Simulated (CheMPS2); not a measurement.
# DMRG/6-31G run of MgH2 (SMILES [MgH2])

Aim: the vertical singlet–triplet gap of MgH2 at DMRG/6-31G, from 2 runs. 

Program for the calculation: CheMPS2 1.8.12.

4 further runs of the same task are left out: 1 that didn't finish, 3 set aside as unsound or not needed.

### Step 1. The molecule

MgH2: 3 atoms, total charge 0, spin state singlet. SMILES: `[MgH2]`. Geometry: a GFN2-xTB relaxation, a rough one for these elements and not checked as a minimum.

Bond lengths: Mg1–H2 1.627 Å, Mg1–H3 1.627 Å. Angles: H2–Mg1–H3 180.0°.

### Step 2. A single-point energy at DMRG/6-31G

Contents of prepare.py:

```python
from pyscf import ao2mo, cc, dft, gto, mcscf, mp, scf
from pyscf.tools import fcidump

mol = gto.M(atom="""
Mg     0.00015118     0.00001890     0.00005669
H      1.15980051     2.69278414     0.92469968
H     -1.15993279    -2.69280304    -0.92475638
""", basis="6-31g", unit="bohr", charge=0, verbose=3, max_memory=2000)
print("basis functions                = %d" % (mol.nao))
mf = scf.RHF(mol)
mf.conv_tol = 1e-10
mf.max_cycle = 200
mf.kernel()
if not mf.converged:
    mf = mf.newton().run(mf.mo_coeff, mf.mo_occ)
print("reference energy               = %.10f" % (mf.e_tot))
ref = mf
pt = mp.MP2(ref, frozen=1).run()
mycc = cc.CCSD(ref, frozen=1)
mycc.max_cycle = 150
mycc.kernel()
print("E(MP2)                         = %.10f" % (pt.e_tot))
if mycc.converged:
    print("CCSD total energy              = %.10f" % (mycc.e_tot))
    print("CCSD(T) total energy           = %.10f" % (mycc.e_tot + mycc.ccsd_t()))
    print(f"T1                             = {mycc.get_t1_diagnostic():.4f}")
ks = dft.RKS(mol, xc="tpssh").set(conv_tol=1e-9, verbose=3).run()
if ks.converged:
    print(f"E(TPSSh)                       = {ks.e_tot:.8f}")
ks = dft.RKS(mol, xc="blyp").set(conv_tol=1e-9, verbose=3).run()
if ks.converged:
    print(f"E(BLYP)                        = {ks.e_tot:.8f}")
ks = dft.RKS(mol, xc="m06l").set(conv_tol=1e-9, verbose=3).run()
if ks.converged:
    print(f"E(M06-L)                       = {ks.e_tot:.8f}")
cas = mcscf.CASCI(mf, 16, 12)
h1, ecore = cas.get_h1eff()
fcidump.from_integrals("FCIDUMP", h1, cas.get_h2eff(), 16, 12, nuc=ecore, ms=0)
```

Contents of chemps2.input:

```
FCIDUMP = FCIDUMP
GROUP = 0
MULTIPLICITY = 1
NELECTRONS = 12
IRREP = 0
EXCITATION = 0
SWEEP_STATES = 25, 50, 75, 100, 100
SWEEP_ENERGY_CONV = 1e-04, 1e-04, 1e-04, 1e-04, 1e-06
SWEEP_MAX_SWEEPS = 3, 4, 4, 3, 6
SWEEP_NOISE_PREFAC = 0.5, 0.05, 0.05, 0.005, 0.0
SWEEP_DVDSON_RTOL = 1e-04, 1e-04, 1e-04, 1e-04, 1e-05
NOCC = 0
NACT = 16
NVIR = 0
MOLCAS_FIEDLER = TRUE
PRINT_CORR = TRUE
TMP_FOLDER = .
```

On the command line:

```console
python prepare.py && chemps2 --file=chemps2.input
```

The program printed:

```text
$ python prepare.py
basis functions                = 17
converged SCF energy = -200.705343208927
reference energy               = -200.7053432089
E(RMP2) = -200.733705419845  E_corr = -0.0283622109185051
E(SCS-RMP2) = -200.738412851188  E_corr = -0.033069642261066
E(CCSD) = -200.7455873881466  E_corr = -0.04024417922001809
E(MP2)                         = -200.7337054198
CCSD total energy              = -200.7455873881
CCSD(T) correction = -0.000310362963059679
CCSD(T) total energy           = -200.7458977511
T1                             = 0.0087
converged SCF energy = -201.227068204762
E(TPSSh)                       = -201.22706820
converged SCF energy = -201.211940210231
E(BLYP)                        = -201.21194021
converged SCF energy = -201.204256276639
E(M06-L)                       = -201.20425628

$ chemps2 --file=chemps2.input

[... 99 lines left out ...]
***     Minimum energy           = -200.742331122274
[... 22 lines left out ...]
***     Minimum energy           = -200.744809607284
[... 22 lines left out ...]
***     Maximum discarded weight = 8.41412164936467e-08
[... 21 lines left out ...]
***     Maximum discarded weight = 5.78899838418883e-07
[... 28 lines left out ...]
***     Minimum energy           = -200.745938515321
[... 22 lines left out ...]
***     Maximum discarded weight = 1.10401775373359e-07
[... 27 lines left out ...]
***     Minimum energy           = -200.746030079433
[... 23 lines left out ...]
***     Maximum discarded weight during the last sweep     = 2.52615633805143e-07
[... 97 lines left out ...]
--------------------------------------------------------
Two-orbital mutual information = 0.5 * ( s1(i) + s1(j) - s2(i,j) ) * ( 1 - delta(i,j) )
Hamiltonian index order is used!

   Columns 1 to 8

    0           0.000060    0.000088    0.000089    0.000008    0.000003    0.000007    0.000007
    0.000060    0           0.000246    0.000250    0.000018    0.000018    0.000019    0.000016
    0.000088    0.000246    0           0.000342    0.000061    0.000011    0.000023    0.000146
[... 12 lines of this table left out ...]
    0.000000    0.000013    0.000001    0.000001    0.009132    0.012019    0.000089    0.000089

   Columns 9 to 16

    0.000002    0.000002    0.000186    0.000063    0.000063    0.000026    0.000007    0.000000
    0.000003    0.000056    0.000039    0.000162    0.000163    0.000598    0.000003    0.000013
    0.000001    0.000009    0.000095    0.001167    0.000224    0.000112    0.000001    0.000001
[... 12 lines of this table left out ...]
    0.004687    0.004465    0.001187    0.000076    0.000076    0.001704    0.004382    0

--------------------------------------------------------
```

Wall time 17 s (1 thread of Intel Xeon 6975P-C (Granite Rapids), shared host); peak memory 0.16 GiB.

### Step 3. The triplet: a single-point energy at DMRG/6-31G

Contents of prepare.py:

```python
from pyscf import ao2mo, cc, dft, gto, mcscf, mp, scf
from pyscf.tools import fcidump

geom = """
Mg     0.000080     0.000010     0.000030
H      0.613740     1.424960     0.489330
H     -0.613810    -1.424970    -0.489360
"""
mol = gto.M(
    atom=geom,
    basis="6-31g",
    spin=2,
    verbose=3,
    max_memory=2000,
)
print("basis functions          = %d" % (mol.nao))
mf = scf.ROHF(mol)
mf.conv_tol = 1e-10
mf.max_cycle = 200
mf.kernel()
if not mf.converged:
    mf = mf.newton().run(mf.mo_coeff, mf.mo_occ)
print(f"E(HF)                    = {mf.e_tot:.10f}")
# single-reference ladder for comparison
ref = scf.UHF(mol).run(mf.make_rdm1(), conv_tol=1e-10)
pt = mp.MP2(ref, frozen=1).run()
mycc = cc.CCSD(ref, frozen=1)
mycc.max_cycle = 150
mycc.kernel()
print("E(MP2)                   = %.10f" % (pt.e_tot))
if mycc.converged:
    print(f"E(CCSD)                  = {mycc.e_tot:.10f}")
    print("CCSD(T) total energy     = %.10f" % (mycc.e_tot + mycc.ccsd_t()))
# a few density functionals on the same geometry and basis
ks = dft.UKS(mol, xc="tpssh").set(conv_tol=1e-9, verbose=3).run(mf.make_rdm1())
if ks.converged:
    print("E(TPSSh)                 = %.8f" % (ks.e_tot))
ks = dft.UKS(mol, xc="blyp").set(conv_tol=1e-9, verbose=3).run(mf.make_rdm1())
if ks.converged:
    print(f"E(BLYP)                  = {ks.e_tot:.8f}")
ks = dft.UKS(mol, xc="m06l").set(conv_tol=1e-9, verbose=3).run(mf.make_rdm1())
if ks.converged:
    print(f"E(M06-L)                 = {ks.e_tot:.8f}")
# natural orbitals of MP2 give a compact matrix product state
occ_no, mo = mcscf.addons.make_natural_orbitals(mp.MP2(mf.to_uhf(), frozen=1).run())
mf.mo_coeff = mo
# FCIDUMP for the DMRG program
cas = mcscf.CASCI(mf, 16, 12)
h1, ecore = cas.get_h1eff()
fcidump.from_integrals("FCIDUMP", h1, cas.get_h2eff(), 16, 12, nuc=ecore, ms=2)
```

Contents of chemps2.input:

```
FCIDUMP = FCIDUMP
GROUP = 0
MULTIPLICITY = 3
NELECTRONS = 12
IRREP = 0
EXCITATION = 0
SWEEP_STATES = 225, 300, 300
SWEEP_ENERGY_CONV = 1e-05, 1e-05, 1e-07
SWEEP_MAX_SWEEPS = 4, 4, 6
SWEEP_NOISE_PREFAC = 0.05, 0.005, 0.0
SWEEP_DVDSON_RTOL = 3e-05, 3e-05, 3e-06
NOCC = 0
NACT = 16
NVIR = 0
MOLCAS_FIEDLER = TRUE
PRINT_CORR = TRUE
TMP_FOLDER = .
```

On the command line:

```console
python prepare.py && chemps2 --file=chemps2.input
```

The program printed:

```text
$ python prepare.py
basis functions          = 17
converged SCF energy = -200.496592790342
E(HF)                    = -200.4965927903
converged SCF energy = -200.508793872297  <S^2> = 2.0957873  2S+1 = 3.0631927
E(UMP2) = -200.531521438954  E_corr = -0.022727566656277
E(SCS-UMP2) = -200.534894741282  E_corr = -0.0261008689850912
E(UCCSD) = -200.5525685160594  E_corr = -0.04377464376205238
E(MP2)                   = -200.5315214390
E(CCSD)                  = -200.5525685161
UCCSD(T) correction = -0.000566603943622152
CCSD(T) total energy     = -200.5531351200

WARN: HOMO -0.10507293366064 >= LUMO -0.270834911990527

WARN: HOMO -0.101083091788465 >= LUMO -0.253038852632392

WARN: HOMO -0.100313242172162 >= LUMO -0.25296782687133

WARN: HOMO -0.10038067454438 >= LUMO -0.251836043884892

WARN: HOMO -0.100373462164535 >= LUMO -0.251817280766921

WARN: HOMO -0.100357927781073 >= LUMO -0.251805121731798
[... 14 lines left out ...]
WARN: HOMO -0.0815670815603716 >= LUMO -0.266426669561761
[... 13 lines left out ...]
WARN: HOMO -0.0816207608116286 >= LUMO -0.266263452573154
[... 14 lines left out ...]
WARN: HOMO -0.0880758967622132 >= LUMO -0.271925862583965
[... 13 lines left out ...]
WARN: HOMO -0.0879753898779796 >= LUMO -0.271071616517813
[... 82 lines left out ...]
***     Maximum discarded weight = 0
[... 55 lines left out ...]
***     Minimum energy           = -200.553368706281
[... 28 lines left out ...]
***     Minimum energy           = -200.553368967635
[... 30 lines left out ...]
***     Maximum discarded weight during the last sweep     = 1.85244972724259e-08
[... 97 lines left out ...]
--------------------------------------------------------
Two-orbital mutual information = 0.5 * ( s1(i) + s1(j) - s2(i,j) ) * ( 1 - delta(i,j) )
Hamiltonian index order is used!

   Columns 1 to 8

    0           0.000069    0.000092    0.000091    0.000004    0.000012    0.000012    0.000050
    0.000069    0           0.000263    0.000263    0.000010    0.000020    0.000190    0.000010
    0.000092    0.000263    0           0.000340    0.000015    0.000157    0.000048    0.000009
[... 12 lines of this table left out ...]
    0.000010    0.000025    0.000032    0.000139    0.000039    0.000002    0.000006    0.000009

   Columns 9 to 16

    0.000006    0.000034    0.000083    0.000085    0.000039    0.000013    0.000000    0.000010
    0.000015    0.000681    0.000230    0.000040    0.000103    0.000002    0.000000    0.000025
    0.000137    0.000124    0.000296    0.000053    0.000640    0.000010    0.000004    0.000032
[... 12 lines of this table left out ...]
    0.000007    0.000015    0.000159    0.000007    0.000017    0.000003    0.000002    0

--------------------------------------------------------
```

It took 1.7 min on 1 thread of Intel Xeon 6975P-C (Granite Rapids), shared host; peak memory 0.17 GiB.

### Step 4. Outcome

Level: DMRG/6-31G, 1 core orbital frozen.

```
                                         quantity          value
                  run 1, DMRG/6-31G: total energy  -200.74603 Eh
run 1, DMRG/6-31G: T1 diagnostic of the CCSD step          0.009
                            triplet: total energy  -200.55337 Eh
 vertical energy of the triplet above the singlet       5.243 eV
```

What this shows: At this shape the triplet lies 5.24 eV (506 kJ/mol) above the singlet.
